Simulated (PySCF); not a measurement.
All of these have the formula C6H10. Level of theory: TDDFT PBE0/def2-SVPD, vertical, gas phase, core orbitals frozen in the response (PySCF 2.14.0, density-fitted response routines). Geometries: GFN2-xTB; one conformer of each isolated species. Triplets are in the Tamm–Dancoff approximation.

**Question.** Rank by computed lowest triplet energy, lowest first.
A. `C#CCCCC`
B. `CCC1=C(C)C1`
C. `C=C=CCCC`
D. `CCC(=C)C=C`
E. `C([C@H]1[C@H]2[C@@H]1C2)C`

**Answer.** D (3.18 eV), B (4.25 eV), C (4.60 eV), A (5.46 eV), E (6.77 eV).

| SMILES | T1 (eV) | α (au) | S1 (eV) | HOMO (eV) | gap (eV) | f (S1) | S1 mainly |
| --- | --- | --- | --- | --- | --- | --- | --- |
| C=CC(=C)CC | 3.18 | 76.1 | 5.72 | -6.71 | 5.90 | 0.515 | H→L (96%) |
| CCC1=C(C)C1 | 4.25 | 71.9 | 6.01 | -6.45 | 7.14 | 0.001 | H→L (97%) |
| C=C=CCCC | 4.60 | 77.4 | 5.76 | -7.20 | 7.54 | 0.000 | H→L (86%) |
| C#CCCCC | 5.46 | 70.7 | 6.72 | -7.67 | 8.38 | 0.000 | H→L (30%) |
| CC[C@@H]1[C@H]2C[C@@H]12 | 6.77 | 67.3 | 7.03 | -7.08 | 8.06 | 0.004 | H→L (78%) |

H and L stand for HOMO and LUMO.

- `C=CC(=C)CC`: Löwdin shares by element: HOMO carbon 85% or more (atoms not listed hold the other 15%); LUMO carbon 80% or more (atoms not listed hold the other 20%).
- `CCC1=C(C)C1`: Löwdin shares by element: HOMO carbon 70% or more, hydrogen 6% or more (atoms not listed hold the other 23%); LUMO carbon 47% or more (atoms not listed hold the other 53%).
- `C=C=CCCC`: Löwdin shares by element: HOMO carbon 82% or more (atoms not listed hold the other 18%); LUMO carbon 60% or more, hydrogen 8% or more (atoms not listed hold the other 31%).
- `C#CCCCC`: Löwdin shares by element: HOMO carbon 85% or more, hydrogen 4% or more; LUMO carbon 44% or more (atoms not listed hold the other 56%).
- `CC[C@@H]1[C@H]2C[C@@H]12`: Löwdin shares by element: HOMO carbon 81% or more (atoms not listed hold the other 19%); LUMO carbon 38% or more, hydrogen 17% or more (atoms not listed hold the other 45%).

Run times: 5 timed runs behind this (TDDFT PBE0/def2-SVPD; inputs of 16 atoms) took 50 to 79 s of wall time each (median 63 s), on one thread of Intel Xeon at 2.5 GHz or Intel Xeon at 2.7 GHz (where recorded). Some hosts were shared with other jobs, which can slow a run.
